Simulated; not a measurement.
Input file:

```yaml
crystal:
  periodic: [false, false, false]
  atoms:
    - {symbol: Mo, position_ang: [0.000000, 0.000000, 0.000000]}
    - {symbol: O, position_ang: [0.000000, 0.000000, 1.623000]}
basis:
  gaussian: {orbitals: def2-SVP}
magnetization: {spin_polarized: false, initial_magnetization: 2}
correlation: {method: sc_nevpt2, electrons: outside_noble_gas, active_space: {window: {electrons: 8, orbitals: 5}, states: [{multiplicity: 3, weights: [1, 1, 0.5]}], root: 1}}
```

```sh
$ dft run in.yaml --threads 1 --pin off --events-out ev --progress --plain --max-ram 2393MiB
```

Output:

```
766 factors; integrals over basis functions are off by at most 1.9e-7 eV
mean field evaluation 1: about -3865.3592 eV, gradient 4.5e1 eV
mean field evaluation 2: about -3865.4344 eV, gradient 4.6e1 eV
mean field evaluation 4: about -3869.9022 eV, gradient 1.2e1 eV
mean field evaluation 8: about -3870.4689 eV, gradient 6.4e-1 eV
mean field evaluation 16: about -3870.4801 eV, gradient 2.2e-6 eV
mean field evaluation 32: about -3869.6104 eV, gradient 2.5e-6 eV
mean field evaluation 64: about -3869.2810 eV, gradient 1.6e1 eV
mean field evaluation 96: about -3868.1789 eV, gradient 9.0e-1 eV
mean field evaluation 128: about -3870.4763 eV, gradient 3.0e-1 eV
mean field evaluation 160: about -3870.4776 eV, gradient 3.7e-1 eV
mean field evaluation 192: about -3869.5460 eV, gradient 2.7e-2 eV
mean field evaluation 224: about -3869.5461 eV, gradient 3.7e-5 eV
mean field evaluation 256: about -3870.3386 eV, gradient 3.2e0 eV
mean field evaluation 288: about -3870.0034 eV, gradient 3.6e0 eV
mean field evaluation 320: about -3870.4791 eV, gradient 2.1e-1 eV
mean field -3870.48011626 eV, -142.2375207668 hartree, gradient 2.3e-6 eV, S^2 2.000000; 21 other end points of the search recorded, 0 dependent functions left out
reference -3870.48011626 eV, -142.2375207668 hartree; 12, 10 occupied and 33, 35 virtual orbitals, 766 factors
state -3870.41600942 eV, -142.2351648840 hartree
state -3870.41600942 eV, -142.2351648840 hartree
state -3869.76793094 eV, -142.2113484391 hartree
state -3870.41600942 eV, -142.2351648840 hartree; corrected -3879.18624182 eV, -142.5574649800 hartree
state -3870.41600942 eV, -142.2351648840 hartree; corrected -3879.18624182 eV, -142.5574649800 hartree
state -3869.76793094 eV, -142.2113484391 hartree; corrected -3879.32368559 eV, -142.5625159456 hartree
WARN: 2 active orbitals are nearly empty or full. The corrections depend on them more than the energy does, and are more stable in an active space without them
Total energy: -3879.18624182 eV, -142.5574649800 hartree
```

Natural occupations, averaged over the states: 2.0000 2.0000 1.4000 1.4000 1.2000.

Ran on 1 thread of Arm Neoverse V1, shared host: 6.5 s wall, 0.15 GiB peak host memory.
